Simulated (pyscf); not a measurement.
Optimised with ωB97X-D3(BJ)/def2-SVP in PySCF. Correlated levels are frozen-core, on RHF or UHF. ΔMP2 is the change of the MP2 total energy from the triple- to the quadruple-zeta basis.

### Question
For the elementary gas-phase step `[CH3][CH2][I]` -> `[IH]` + `[CH2]=[CH2]` (singlet surface; C–I, C–H broken, H–I formed), what barrier and reaction energy does CCSD(T)/def2-TZVPP + ΔMP2(QZVPP) give, measured from the reactant's lowest minimum found?

### Answer
ΔE‡ = 2.65 eV, ΔE = +1.12 eV. Zero-point energy shifts the barrier by -0.22 eV. It is an elimination, with an imaginary mode of 1546i cm⁻¹. On the reactant side the descent stops at the eclipsed form, which is the top of the methyl rotation and no minimum, 0.15 eV over the lowest minimum found and 2.59 eV under the saddle at ωB97X-D3(BJ)/def2-TZVP. At ωB97X-D3(BJ)/def2-TZVP the barrier from the zero used here is 2.75 eV. One saddle was located; it need not be the lowest between these sides. The CCSD(T) − MP2 part came from the unnamed code, without density fitting, on the same reference. The frozen core leaves the outer d or s,p core shells of the metals and heavy elements correlated in the MP2 and CC values, and def2-TZVPP describes them poorly, which can shift differences by a few kcal/mol. Elements past Kr carry the def2 core potentials, without spin-orbit coupling.
